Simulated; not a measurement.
```yaml
crystal:
  periodic: [false, false, false]
  atoms:
    - {symbol: C, position_ang: [-0.600899, -1.393292, 0.730034]}
    - {symbol: O, position_ang: [-0.091518, -0.071682, 0.874912]}
    - {symbol: C, position_ang: [0.268448, 0.537963, -0.299447]}
    - {symbol: O, position_ang: [1.360000, -0.062891, -0.924706]}
    - {symbol: O, position_ang: [-0.786453, 0.484383, -1.176723]}
    - {symbol: S, position_ang: [0.780399, 2.261557, 0.119597]}
    - {symbol: H, position_ang: [-1.590001, -1.383466, 0.269529]}
    - {symbol: H, position_ang: [-0.666250, -1.795970, 1.739273]}
    - {symbol: H, position_ang: [0.073309, -2.009945, 0.131111]}
    - {symbol: H, position_ang: [2.110572, -0.002451, -0.323457]}
    - {symbol: H, position_ang: [-0.500008, 0.873631, -2.008942]}
    - {symbol: H, position_ang: [-0.280696, 2.506964, 0.902716]}
basis:
  gaussian: {orbitals: cc-pVTZ-PP, fitting: {mean_field: def2-universal-jkfit}}
total_charge: 1
magnetization: {spin_polarized: true, initial_magnetization: 1}
hamiltonian: {xc: {name: LC-wPBE}}
output: {forces: true}
```

```sh
$ dft run in.yaml --threads 4 --pin off --events-out ev --progress --plain --max-ram 10444MiB
```

Output, abridged:

```
Functional definition: LC-wPBE
Error: <dir> the basis set cc-pVTZ-PP has no functions for C
```

Problem. Something in this input is off. What?

Solution. The basis set is misnamed or doesn't suit the job. The input was rejected before any iteration.
